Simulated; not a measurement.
What a trial cell of ScIn relaxes into

Theory: DFT PBE, scalar-relativistic, plane waves, PAW. Cutoff 420 eV, Γ-centred k mesh, Gaussian smearing, no spin polarisation in the final step.

ScIn was placed on the tungsten carbide structure type (P-6m2, No. 187), with Sc in place of W, In in place of C, at a guessed volume.

```
CELL_PARAMETERS angstrom
3.69267 0.00000 0.00000
-1.84634 3.19795 0.00000
0.00000 0.00000 3.60164
ATOMIC_POSITIONS crystal
Sc 0.00000 0.00000 0.00000
In 0.66667 0.33333 0.50000
```

Cell and atoms relax at zero pressure; the relaxation can't lower the symmetry of the start. After a coarse first stage the cell is made exact in the group found at 0.06 Å.

Formation energies are uncorrected and refer to the elements' standard structures at the same level.

**Question.** Describe the relaxed structure.

**Answer.** It keeps P-6m2 (No. 187), but not the shape of the type it started on. Conventional cell: a = 3.379 Å, c = 4.893 Å. Around Sc lie 6 In at 3.13 Å and 6 Sc at 3.38 Å; around In lie 6 Sc at 3.13 Å and 6 In at 3.38 Å.

```cif
data_structure
_symmetry_space_group_name_H-M 'P-6m2'
_symmetry_Int_Tables_number 187
_cell_length_a 3.3793
_cell_length_b 3.3793
_cell_length_c 4.8929
_cell_angle_alpha 90.000
_cell_angle_beta 90.000
_cell_angle_gamma 120.000
_cell_volume 48.39
loop_
_atom_site_label
_atom_site_type_symbol
_atom_site_symmetry_multiplicity
_atom_site_Wyckoff_symbol
_atom_site_fract_x
_atom_site_fract_y
_atom_site_fract_z
_atom_site_occupancy
Sc1 Sc 1 a 0.00000 0.00000 0.00000 1
In1 In 1 f 0.66667 0.33333 0.50000 1
```

**Question.** What are its volume, energy, density and gap?

**Answer.** The volume per atom is 24.19 Å³ and the density is 5.48 g/cm³. The energy over the elements is -0.26 eV/atom and the gap on the 18×18×12 mesh is 0 eV (a metal).

The final run used a 18×18×12 mesh on its 2-atom cell and 0.10 eV smearing. For metals, differences of a few meV/atom aren't resolved. Symmetry constrained the relaxation, so the result can be a saddle point.

Cost: 3 runs of about 2.3 core-minutes in all, on Intel Xeon Platinum 8259CL (Skylake/Cascade Lake) (shared hosts).